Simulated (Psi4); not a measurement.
**Si2H4Cl (SMILES [SiH2][SiH2]Cl): UB3LYP/6-31G(d) (spherical functions)**

Aim: the vertical electron affinity of Si2H4Cl at UB3LYP/6-31G* (spherical functions), from 2 runs. 

The results are computed with Psi4 1.11.

1 further run of the same task is left out (set aside as unsound or not needed).

## 1. The molecule

The species is Si2H4Cl (7 atoms), meant as a doublet with charge 0. As SMILES, `[SiH2][SiH2]Cl`. The shape is that of a PBE0-D4/def2-TZVP optimisation. This is one conformer, not always the lowest.

Bond lengths: Si1–Si2 2.324 Å, Si2–Cl3 2.062 Å, Si1–H4 1.487 Å, Si1–H5 1.489 Å, Si2–H6 1.484 Å, Si2–H7 1.486 Å. Angles: Si1–Si2–Cl3 108.2°, Si1–Si2–H6 110.2°, Si1–Si2–H7 113.9°, Cl3–Si2–H6 108.4°, Cl3–Si2–H7 107.1°, Si2–Si1–H4 113.9°, Si2–Si1–H5 113.5°, H6–Si2–H7 108.9°, H4–Si1–H5 110.7°.

## 2. Energy and forces at UB3LYP/6-31G(d) (spherical functions)

File clh4si2.in:

```
memory 1600 MB

molecule {
  0 2
  Si
  Si 1 R2
  Cl 2 R3 1 A3
  H 1 R4 2 A4 3 D4
  H 1 R5 4 A5 2 D5
  H 2 R6 3 A6 1 D6
  H 2 R7 6 A7 3 D7

  R2 = 2.323836
  R3 = 2.062169
  A3 = 108.19449
  R4 = 1.487152
  A4 = 113.92807
  D4 = -58.91157
  R5 = 1.488943
  A5 = 110.68864
  D5 = 129.38368
  R6 = 1.484083
  A6 = 108.39122
  D6 = 119.45186
  R7 = 1.48611
  A7 = 108.91163
  D7 = -116.14644
  symmetry c1
  no_reorient
  no_com
}

set {
  basis 6-31G*
  reference uks
  puream true
  e_convergence 1e-09
  d_convergence 1e-08
  scf_type pk
  dft_radial_points 99
  dft_spherical_points 590
  maxiter 200
}

e, wfn = gradient('b3lyp', return_wfn=True)
oeprop(wfn, 'QUADRUPOLE', 'MAYER_INDICES', 'LOWDIN_CHARGES', title='B3LYP')
```

On the command line:

```bash
$ psi4 clh4si2.in clh4si2.out -n 1
```

clh4si2.out:

```text
Psi4 1.11 release

gradient() will perform analytic gradient computation.

   => Loading Basis Set <=

    Name: 6-31G*
    Role: ORBITAL
    Keyword: BASIS

         ---------------------------------------------------------
                                   SCF
                              UKS Reference
                        1 Threads,   1525 MiB Core
         ---------------------------------------------------------

  ==> Geometry <==

    Molecular point group: c1
    Full point group: C1

    Geometry (in Angstrom), charge = 0, multiplicity = 2:

       Center              X                  Y                   Z               Mass
    ------------   -----------------  -----------------  -----------------  -----------------
         SI          -0.010228688360     0.700541932740    -1.826068008525    27.976926534650
         SI          -0.010228688360     0.700541932740     0.497767991475    27.976926534650
         CL          -0.010228688360    -1.258522914087     1.141666982380    34.968852682000
         H            1.153870538726    -0.001367041792    -2.429241161172     1.007825032230
         H           -0.173051467226     2.055898556209    -2.420583292727     1.007825032230
         H           -1.236517629959     1.361575171303     1.009385856794     1.007825032230
         H            1.178497647777     1.357620749451     1.100843491314     1.007825032230

  Running in c1 symmetry.

  Rotational constants: A =      0.38307  B =      0.07831  C =      0.06721 [cm^-1]
  Rotational constants: A =  11484.24831  B =   2347.53613  C =   2014.88070 [MHz]
  Nuclear repulsion =  181.627489336329177

  Charge       = 0
  Multiplicity = 2
  Electrons    = 49
  Nalpha       = 25
  Nbeta        = 24

  ==> Algorithm <==

  SCF Algorithm Type is PK.
  DIIS enabled.
  MOM disabled.
  Fractional occupation disabled.
  Guess Type is SAD.
  Energy threshold   = 1.00e-09
  Density threshold  = 1.00e-08
  Integral threshold = 1.00e-12

  ==> Primary Basis <==

  Basis Set: 6-31G*
    Blend: 6-31G*
    Number of shells: 32
    Number of basis functions: 62
    Number of Cartesian functions: 65
    Spherical Harmonics?: true
    Max angular momentum: 2

  ==> DFT Potential <==

   => LibXC <=

    Version 7.1.2

   => Composite Functional: B3LYP <=

    B3LYP Hyb-GGA Exchange-Correlation Functional

    Deriv               =              1
    GGA                 =           TRUE
    Meta                =          FALSE

    Exchange Hybrid     =           TRUE
    MP2 Hybrid          =          FALSE

   => Exchange Functionals <=

    0.0800   Slater exchange
    0.7200         Becke 88

   => Exact (HF) Exchange <=

    0.2000               HF

   => Correlation Functionals <=

    0.1900   Vosko, Wilk & Nusair (VWN5_RPA)
    0.8100   Lee, Yang & Parr

   => LibXC Density Thresholds  <==

    XC_HYB_GGA_XC_B3LYP:  1.00E-15

   => Molecular Quadrature <=

    Radial Scheme          =       TREUTLER
    Pruning Scheme         =           NONE
    Nuclear Scheme         =       TREUTLER

    Blocking Scheme        =         OCTREE
    BS radius alpha        =              1
    Pruning alpha          =              1
    Radial Points          =             99
    Spherical Points       =            590
    Total Points           =         387051
    Total Blocks           =           2836
    Max Points             =            256
    Max Functions          =             60
    Weights Tolerance      =       1.00E-15

  ==> Integral Setup <==

  Using in-core PK algorithm.
   Calculation information:
      Number of atoms:                   7
      Number of AO shells:              32
      Number of primitives:             97
      Number of atomic orbitals:        65
      Number of basis functions:        62

      Integral cutoff                 1.00e-12
      Number of threads:                 1

  Performing in-core PK
  Using 3816162 doubles for integral storage.
  We computed 124310 shell quartets total.
  Whereas there are 139656 unique shell quartets.

  ==> DiskJK: Disk-Based J/K Matrices <==

    J tasked:                  Yes
    K tasked:                  Yes
    wK tasked:                  No
    Memory [MiB]:              598
    Schwarz Cutoff:          1E-12

  Cached 100.0% of DFT collocation blocks in 0.533 [GiB].

  Minimum eigenvalue in the overlap matrix is 7.4115339218E-03.
  Reciprocal condition number of the overlap matrix is 1.8141897690E-03.
    Using symmetric orthogonalization.

  ==> Pre-Iterations <==

  SCF Guess: Superposition of Atomic Densities via on-the-fly atomic UHF (no occupation information).

   -------------------------
    Irrep   Nso     Nmo
   -------------------------
     A         62      62
   -------------------------
    Total      62      62
   -------------------------

  ==> Iterations <==

                        Total Energy        Delta E     RMS |[F,P]|

   @UKS iter SAD: -1041.21897669749114   -1.04122e+03   0.00000e+00
   @UKS iter   1: -1041.52805065073767   -3.09074e-01   3.85662e-03 DIIS/ADIIS
   @UKS iter   2: -1041.55472868666288   -2.66780e-02   2.75025e-03 DIIS/ADIIS
   @UKS iter   3: -1041.57528997693953   -2.05613e-02   3.41745e-04 DIIS/ADIIS
   @UKS iter   4: -1041.57562296446554   -3.32988e-04   7.06389e-05 DIIS
   @UKS iter   5: -1041.57564006894859   -1.71045e-05   1.78648e-05 DIIS
   @UKS iter   6: -1041.57564144761204   -1.37866e-06   5.04780e-06 DIIS
   @UKS iter   7: -1041.57564156459080   -1.16979e-07   1.96633e-06 DIIS
   @UKS iter   8: -1041.57564158024866   -1.56579e-08   7.56876e-07 DIIS
   @UKS iter   9: -1041.57564158209061   -1.84195e-09   2.68142e-07 DIIS
   @UKS iter  10: -1041.57564158234641   -2.55795e-10   6.01404e-08 DIIS
   @UKS iter  11: -1041.57564158236300   -1.65983e-11   1.34841e-08 DIIS
   @UKS iter  12: -1041.57564158236300    0.00000e+00   4.51327e-09 DIIS
  Energy and wave function converged.

  ==> Post-Iterations <==

   Electrons on quadrature grid:
      Nalpha   =   24.9999998827 ; deviation = -1.173e-07
      Nbeta    =   23.9999997949 ; deviation = -2.051e-07
      Ntotal   =   48.9999996776 ; deviation = -3.224e-07

   @Spin Contamination Metric:   2.311523122E-03
   @S^2 Expected:                7.500000000E-01
   @S^2 Observed:                7.523115231E-01
   @S   Expected:                5.000000000E-01
   @S   Observed:                5.000000000E-01

    Orbital Energies [Eh]
    ---------------------

    Alpha Occupied:

       1A   -101.518680     2A    -66.157398     3A    -66.126669
       4A     -9.453429     5A     -7.214055     6A     -7.207677
       7A     -7.207608     8A     -5.319016     9A     -5.292806
      10A     -3.678983    11A     -3.675672    12A     -3.675378
      13A     -3.654516    14A     -3.648705    15A     -3.648557
      16A     -0.830148    17A     -0.575695    18A     -0.511620
      19A     -0.398621    20A     -0.392557    21A     -0.368435
      22A     -0.358262    23A     -0.318026    24A     -0.301643
      25A     -0.225981

    Alpha Virtual:

      26A     -0.022834    27A      0.009380    28A      0.030696
      29A      0.068981    30A      0.085188    31A      0.105553
      32A      0.157409    33A      0.192654    34A      0.209529
      35A      0.215317    36A      0.230054    37A      0.238901
      38A      0.251900    39A      0.360618    40A      0.412471
      41A      0.449663    42A      0.473707    43A      0.508395
      44A      0.518923    45A      0.590376    46A      0.593834
      47A      0.641048    48A      0.652752    49A      0.660192
      50A      0.675648    51A      0.681798    52A      0.710031
      53A      0.855163    54A      0.866536    55A      0.875839
      56A      0.942199    57A      0.954303    58A      1.011393
      59A      1.120151    60A      1.138865    61A      1.150367
      62A      1.295062

    Beta Occupied:

       1A   -101.518695     2A    -66.157322     3A    -66.123419
       4A     -9.453442     5A     -7.214093     6A     -7.207694
       7A     -7.207616     8A     -5.318916     9A     -5.288873
      10A     -3.678807    11A     -3.675489    12A     -3.675357
      13A     -3.646361    14A     -3.646282    15A     -3.644349
      16A     -0.830180    17A     -0.565407    18A     -0.499532
      19A     -0.397822    20A     -0.389384    21A     -0.364340
      22A     -0.355462    23A     -0.317159    24A     -0.296910

    Beta Virtual:

      25A     -0.118527    26A     -0.019259    27A      0.018379
      28A      0.044992    29A      0.075199    30A      0.093656
      31A      0.113259    32A      0.162666    33A      0.203478
      34A      0.211517    35A      0.219260    36A      0.233858
      37A      0.246496    38A      0.275376    39A      0.366458
      40A      0.414988    41A      0.455227    42A      0.482911
      43A      0.514417    44A      0.523718    45A      0.596583
      46A      0.599931    47A      0.661355    48A      0.663180
      49A      0.669186    50A      0.692790    51A      0.705983
      52A      0.714033    53A      0.863770    54A      0.866704
      55A      0.876754    56A      0.942515    57A      0.954822
      58A      1.016230    59A      1.126183    60A      1.144860
      61A      1.152687    62A      1.295679

    Final Occupation by Irrep:
              A
    DOCC [    24 ]
    SOCC [     1 ]
    NA   [    25 ]
    NB   [    24 ]

  @UKS Final Energy: -1041.57564158236300

   => Energetics <=

    Nuclear Repulsion Energy =            181.6274893363291767
    One-Electron Energy =               -1802.0942864452931644
    Two-Electron Energy =                 636.6045747311777632
    DFT Exchange-Correlation Energy =     -57.7134192045769723
    Empirical Dispersion Energy =           0.0000000000000000
    VV10 Nonlocal Energy =                  0.0000000000000000
    Total Energy =                      -1041.5756415823630050

  UHF NO Occupations:
  HONO-2 :   23  A 1.9998622
  HONO-1 :   24  A 1.9991410
  HONO-0 :   25  A 1.0000000
  LUNO+0 :   26  A 0.0008590
  LUNO+1 :   27  A 0.0001378
  LUNO+2 :   28  A 0.0001162
  LUNO+3 :   29  A 0.0000390

Computation Completed

Properties will be evaluated at   0.000000,   0.000000,   0.000000 [a0]

Properties computed using the SCF density matrix

 Multipole Moments:

 ------------------------------------------------------------------------------------
     Multipole            Electronic (a.u.)      Nuclear  (a.u.)        Total (a.u.)
 ------------------------------------------------------------------------------------

 L = 1.  Multiply by 2.5417464519 to convert [e a0] to [Debye]
 Dipole X            :         -0.8571258            0.8740137            0.0168878
 Dipole Y            :         -5.0452935            5.6578627            0.6125693
 Dipole Z            :          3.3550674           -3.6423652           -0.2872978
 Magnitude           :                                                    0.6768059

 ------------------------------------------------------------------------------------

	total time  =         10 seconds =       0.17 minutes

         ------------------------------------------------------------
                                   SCF GRAD
         ------------------------------------------------------------

  ==> Geometry <==

    Molecular point group: c1
    Full point group: C1

    Geometry (in Angstrom), charge = 0, multiplicity = 2:

       Center              X                  Y                   Z               Mass
    ------------   -----------------  -----------------  -----------------  -----------------
         SI          -0.010228688360     0.700541932740    -1.826068008525    27.976926534650
         SI          -0.010228688360     0.700541932740     0.497767991475    27.976926534650
         CL          -0.010228688360    -1.258522914087     1.141666982380    34.968852682000
         H            1.153870538726    -0.001367041792    -2.429241161172     1.007825032230
         H           -0.173051467226     2.055898556209    -2.420583292727     1.007825032230
         H           -1.236517629959     1.361575171303     1.009385856794     1.007825032230
         H            1.178497647777     1.357620749451     1.100843491314     1.007825032230

  Nuclear repulsion =  181.627489336329177

  ==> Basis Set <==

  Basis Set: 6-31G*
    Blend: 6-31G*
    Number of shells: 32
    Number of basis functions: 62
    Number of Cartesian functions: 65
    Spherical Harmonics?: true
    Max angular momentum: 2

  ==> DirectJKGrad: Integral-Direct SCF Gradients <==

    Gradient:                    1
    J tasked:                  Yes
    K tasked:                  Yes
    wK tasked:                  No
    Integrals threads:           1
    Schwarz Cutoff:          1E-12

  ==> DFT Potential <==

   => LibXC <=

    Version 7.1.2

   => Composite Functional: B3LYP <=

    B3LYP Hyb-GGA Exchange-Correlation Functional

    Deriv               =              1
    GGA                 =           TRUE
    Meta                =          FALSE

    Exchange Hybrid     =           TRUE
    MP2 Hybrid          =          FALSE

   => Exchange Functionals <=

    0.0800   Slater exchange
    0.7200         Becke 88

   => Exact (HF) Exchange <=

    0.2000               HF

   => Correlation Functionals <=

    0.1900   Vosko, Wilk & Nusair (VWN5_RPA)
    0.8100   Lee, Yang & Parr

   => LibXC Density Thresholds  <==

    XC_HYB_GGA_XC_B3LYP:  1.00E-15

   => Molecular Quadrature <=

    Radial Scheme          =       TREUTLER
    Pruning Scheme         =           NONE
    Nuclear Scheme         =       TREUTLER

    Blocking Scheme        =         OCTREE
    BS radius alpha        =              1
    Pruning alpha          =              1
    Radial Points          =             99
    Spherical Points       =            590
    Total Points           =         387051
    Total Blocks           =           2836
    Max Points             =            256
    Max Functions          =             60
    Weights Tolerance      =       1.00E-15

  -Total Gradient:
     Atom            X                  Y                   Z
    ------   -----------------  -----------------  -----------------
       1        0.001407886105     0.000401914834     0.002725403489
       2        0.000034020927    -0.007578486598     0.001298413198
       3        0.000017022311     0.009353359544    -0.003987047577
       4       -0.000895305177    -0.000059958659     0.000468594546
       5       -0.000392773441    -0.000979903470     0.000475595353
       6        0.000162274527    -0.000502665772    -0.000446644153
       7       -0.000333711142    -0.000632654721    -0.000532986914

	total time  =          3 seconds =       0.05 minutes

Properties will be evaluated at   0.000000,   0.000000,   0.000000 [a0]

Properties computed using the B3LYP density matrix

 Multipole Moments:

 ------------------------------------------------------------------------------------
     Multipole            Electronic (a.u.)      Nuclear  (a.u.)        Total (a.u.)
 ------------------------------------------------------------------------------------

 L = 1.  Multiply by 2.5417464519 to convert [e a0] to [Debye]
 Dipole X            :         -0.8571258            0.8740137            0.0168878
 Dipole Y            :         -5.0452935            5.6578627            0.6125693
 Dipole Z            :          3.3550674           -3.6423652           -0.2872978
 Magnitude           :                                                    0.6768059

 L = 2.  Multiply by 1.3450342976 to convert [e a0^2] to [Debye ang]
 Quadrupole XX       :        -46.3974162           15.2981016          -31.0993146
 Quadrupole XY       :          1.3708564           -1.5098760           -0.1390196
 Quadrupole XZ       :          8.2956839           -8.3678383           -0.0721544
 Quadrupole YY       :       -204.7761193          173.5214415          -31.2546778
 Quadrupole YZ       :        142.1604371         -141.2624940            0.8979431
 Quadrupole ZZ       :       -339.7808045          308.1870894          -31.5937151
 Traceless XX        :        150.5873638         -150.3707759            0.2165879
 Traceless YY        :         -7.7913393            7.8525640            0.0612247
 Traceless ZZ        :       -142.7960245          142.5182119           -0.2778126

 ------------------------------------------------------------------------------------
  Lowdin Charges: (a.u.)
   Center  Symbol    Alpha    Beta     Spin     Total
       1    SI     7.45589  6.51458  0.94131  0.02953
       2    SI     6.90985  6.87762  0.03223  0.21253
       3    CL     8.58604  8.58728 -0.00125 -0.17332
       4     H     0.50258  0.50298 -0.00041 -0.00556
       5     H     0.50437  0.50632 -0.00195 -0.01069
       6     H     0.51246  0.51401 -0.00155 -0.02647
       7     H     0.52881  0.49721  0.03160 -0.02602

  Total alpha = 25.00000, Total beta = 24.00000, Total charge = -0.00000

  Mayer Bond Indices:

  Total Bond Index:
  Irrep: 1 Size: 7 x 7

                 1                   2                   3                   4                   5

    1     0.00000000000000     0.92449295356756     0.02509578184783     0.94254667779943     0.92981021811040
    2     0.92449295356756     0.00000000000000     0.98052180213531     0.01738252713519     0.02267714870754
    3     0.02509578184783     0.98052180213531     0.00000000000000    -0.00036297622604     0.00982211305016
    4     0.94254667779943     0.01738252713519    -0.00036297622604     0.00000000000000     0.00998000957302
    5     0.92981021811040     0.02267714870754     0.00982211305016     0.00998000957302     0.00000000000000
    6     0.00991301097013     0.92699471582716     0.01494100858821     0.00700497795608     0.00007480107062
    7     0.02482331624668     0.91474977254361     0.01440126216625     0.00032969056736     0.00062601701110

                 6                   7

    1     0.00991301097013     0.02482331624668
    2     0.92699471582716     0.91474977254361
    3     0.01494100858821     0.01440126216625
    4     0.00700497795608     0.00032969056736
    5     0.00007480107062     0.00062601701110
    6     0.00000000000000     0.00825499225365
    7     0.00825499225365     0.00000000000000

  Alpha Contribution:
  Irrep: 1 Size: 7 x 7

                 1                   2                   3                   4                   5

    1     0.00000000000000     0.47527455438528     0.01225330900899     0.47130189843349     0.46467254565902
    2     0.47527455438528     0.00000000000000     0.49171776174223     0.00717667276212     0.01065851684443
    3     0.01225330900899     0.49171776174223     0.00000000000000    -0.00020736517352     0.00521394113567
    4     0.47130189843349     0.00717667276212    -0.00020736517352     0.00000000000000     0.00401637807649
    5     0.46467254565902     0.01065851684443     0.00521394113567     0.00401637807649     0.00000000000000
    6     0.00411950574461     0.46384437855676     0.00742692525211     0.00395048931981     0.00008110940946
    7     0.01197310686271     0.45283931911579     0.00687035030195     0.00021295407999    -0.00000216964213

                 6                   7

    1     0.00411950574461     0.01197310686271
    2     0.46384437855676     0.45283931911579
    3     0.00742692525211     0.00687035030195
    4     0.00395048931981     0.00021295407999
    5     0.00008110940946    -0.00000216964213
    6     0.00000000000000     0.00447737571975
    7     0.00447737571975     0.00000000000000

  Beta Contribution:
  Irrep: 1 Size: 7 x 7

                 1                   2                   3                   4                   5

    1     0.00000000000000     0.44921839918228     0.01284247283884     0.47124477936595     0.46513767245138
    2     0.44921839918228     0.00000000000000     0.48880404039308     0.01020585437306     0.01201863186312
    3     0.01284247283884     0.48880404039308     0.00000000000000    -0.00015561105252     0.00460817191450
    4     0.47124477936595     0.01020585437306    -0.00015561105252     0.00000000000000     0.00596363149653
    5     0.46513767245138     0.01201863186312     0.00460817191450     0.00596363149653     0.00000000000000
    6     0.00579350522552     0.46315033727039     0.00751408333610     0.00305448863627    -0.00000630833884
    7     0.01285020938398     0.46191045342783     0.00753091186430     0.00011673648737     0.00062818665323

                 6                   7

    1     0.00579350522552     0.01285020938398
    2     0.46315033727039     0.46191045342783
    3     0.00751408333610     0.00753091186430
    4     0.00305448863627     0.00011673648737
    5    -0.00000630833884     0.00062818665323
    6     0.00000000000000     0.00377761653390
    7     0.00377761653390     0.00000000000000

  Atomic Valences:

 #  #
 Irrep: 1
      1:    2.856681958542036
      2:    3.786818919916363
      3:    1.044418991561723
      4:    0.976880906805044
      5:    0.972990307522843
      6:    0.967183506665845
      7:    0.963185050788651

    Psi4 run time: 0:00:12.63
```

It took 14 s on 1 thread of AMD EPYC 9R45 (Zen 5), shared host; peak memory 0.81 GiB.

(Part 1 of 2 ends here.)
